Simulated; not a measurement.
**fcc Cu**

These are PBE (PAW) values and carry that method's errors.

Numerical settings: plane-wave cutoff 500 eV, 30×30×1 k mesh (along the axes of the cell as run), Fermi–Dirac smearing 0.1 eV, scalar-relativistic PAW data made under PBE.

Cell: relaxed at this level.

* **surface energy of the (100) face**: 1.48 J/m²
* **work function of the (100) face**: 4.54 eV

The slab of 8 atoms is relaxed and unreconstructed.
